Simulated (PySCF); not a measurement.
**Structure and vertical S1–T1 gap**

Theory: TDA CAM-B3LYP/def2-TZVPD excited states, vertical, gas phase in PySCF 2.14.0. Geometry: PBE0-D3(BJ)/def2-TZVP.

Each molecule in one low-energy conformer.

Question: How does the vertical S1–T1 gap change along this series?
- C#CCCl (H on C replaced by CH2Cl)
- C#CC(C)C (H on C replaced by iPr)
- C#CC(F)(F)F (H on C replaced by CF3)
- C#CCCC (H on C replaced by nPr)

Answer: 
| molecule | S1 (eV) | S1 from | f(S1) | T1 (eV) | T1 from | S1 − T1 (eV) | S0–T1 spin-orbit coupling (cm⁻¹) | S1–T1 spin-orbit coupling (cm⁻¹) |
| --- | --- | --- | --- | --- | --- | --- | --- | --- |
| C#CCCl | 6.03 | HOMO→LUMO | 0.000 | 5.17 | HOMO−1→LUMO | 0.85 | 43.13 | 24.70 |
| C#CC(C)C | 6.60 | HOMO−1→LUMO+6 / HOMO→LUMO+5 | 0.001 | 5.48 | HOMO−1→LUMO+5 / HOMO→LUMO+6 | 1.13 | 0.10 | 1.34 |
| C#CC(F)(F)F | 6.53 | HOMO→LUMO / HOMO−1→LUMO+1 | 0.000 | 5.31 | HOMO−1→LUMO / HOMO→LUMO+1 | 1.22 | 0.00 | 3.72 |
| C#CCCC | 6.60 | HOMO→LUMO+5 | 0.000 | 5.47 | HOMO−1→LUMO+5 / HOMO→LUMO+4 | 1.13 | 0.13 | 1.09 |

The vertical S1–T1 gap is lowest for C#CCCl and highest for C#CC(F)(F)F.

Cost: 4 timed runs behind this (inputs of 7 to 13 atoms) needed 6.6 to 36 s of wall time each, on one thread of various AMD EPYC and Arm Neoverse processors. The hosts were shared, so the times are rough.
